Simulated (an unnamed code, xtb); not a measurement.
## Relaxing a trial structure of O2Si

The starting geometry of this gas-phase singlet has its atoms placed at random.

```xyz
3

O    -0.6746   -0.4370    0.9318
O     1.1022    0.5161   -0.8657
Si    0.7614   -1.1601    0.8094
```

Task: Guess where an optimisation with r2SCAN-D4/def2-SVP ends from this start.

Result: It ends as a structure given below by its coordinates. Distances that change by over a tenth: O1–O2 (2.70 → 1.58 Å). Contacts that close: O2–Si3 (2.39 → 1.69 Å).

The energy falls by 3.59 eV over 9 steps:

```
step  E − E(last) (eV)
   1             3.585
   2             2.479
   3             1.400
   4             0.600
   5             0.234
   6             0.014
   7             0.001
   8             0.000
   9             0.000
```

Final geometry (Å):

```xyz
3

O    -0.4688   -0.1812    0.5941
O     0.7163    0.2029   -0.3807
Si    0.9415   -1.1027    0.6621
```

From the same start GFN2-xTB ends elsewhere, at `O=[Si]=O`.

From so rough a start the end depends on the optimiser's path, so another program may land elsewhere. No frequencies were run, so the end isn't proven a minimum. Run with the unnamed code, 8.4 s on 1 thread of Arm Neoverse V2, on a shared host.
